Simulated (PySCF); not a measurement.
# C3H4O2: the cost of one run

The runs use PySCF 2.14.0, with density-fitted response routines of our own; the level of theory stands in each step. All values are computed, except where a source is named. Atoms are numbered from 0 throughout.

## (1) Starting geometry

9 atoms, charge 0, multiplicity 1; geometry from: MMFF94s. The atoms were then displaced at random by about 0.03 Å, so the start is not that level's minimum.

Bonds of the start (Å): C0–C1 1.24, C1–O2 1.36, O2–C3 1.50, C3–O4 1.25, C0–H5 1.18, C0–H6 1.08, C1–H7 1.06, C3–H8 1.04.

## (2) Relaxing the molecule at PBE0-D3(BJ)/def2-SVP

What the job is given:

```
{"job": {"xc": "PBE0", "basis": "def2-SVP", "d3": "d3bj", "grid": 1, "shake": 0.03, "kind": "geom"}, "charge": 0, "multiplicity": 1}
C     -1.639960     0.410970     0.186350
C     -0.542960    -0.157680     0.167950
O      0.608740     0.539570     0.344820
C      1.904760    -0.206740     0.338820
O      1.896350    -1.439320     0.148620
H     -1.774300     1.574290     0.319200
H     -2.596180    -0.065750     0.020790
H     -0.382800    -1.196120     0.010090
H      2.659090     0.471340     0.573900
```

Launch:

```console
OMP_NUM_THREADS=1 python probes_run.py task.json out
```

One launch serves the whole session: the jobs run in the order shown.

Q: Estimate the wall time and peak memory of this first job on 1 thread of Arm Neoverse V1, shared host.

About 18 s, with a peak of 0.37 GiB.
